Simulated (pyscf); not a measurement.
Thermochemistry of product channels of silylamine (H₂N–SiH₃) + amino radical (NH₂•) on the doublet surface, in eV, from ωB97M-D3(BJ)/def2-TZVP energies (ideal gas, 1 atm, RRHO with modes under 100 cm⁻¹ raised to 100, one conformer, R ln 2 for chiral ones without a mode under 150 cm⁻¹). Optimised with ωB97X-D3(BJ)/def2-SVP in PySCF.

| products | ΔE | ΔH(298 K) | ΔG(298 K) | ΔG(600 K) |
|---|---|---|---|---|
| H₂N–SiH₂• + ammonia (NH₃) | -0.81 | -0.66 | -0.66 | -0.65 |
| H₂N–SiH₂–NH₂ + H atom (H•) | -0.73 | -0.74 | -0.59 | -0.46 |
| •HN–SiH₃ + ammonia (NH₃) | +0.09 | +0.13 | +0.12 | +0.12 |
| HN=SiH₂ + H atom (H•) + ammonia (NH₃) | +2.24 | +2.13 | +1.84 | +1.54 |
| H₂N–SiH•–NH₂ + hydrogen (H₂) | -1.14 | -1.12 | -1.06 | -1.02 |
| •HN–SiH₂–NH₂ + hydrogen (H₂) | -0.34 | -0.44 | -0.35 | -0.28 |
| •HN–NH₂ + silane (SiH₄) | +1.07 | +1.09 | +1.14 | +1.20 |
| H₂N–N•–SiH₃ + hydrogen (H₂) | +0.93 | +0.82 | +0.92 | +1.01 |

These are energies of the channels, which say nothing of barriers. HN=SiH₂ lies 0.79 eV over its isomer H₂N–SiH: [singlet] (electronic energy, ωB97M-D3(BJ)/def2-TZVP).
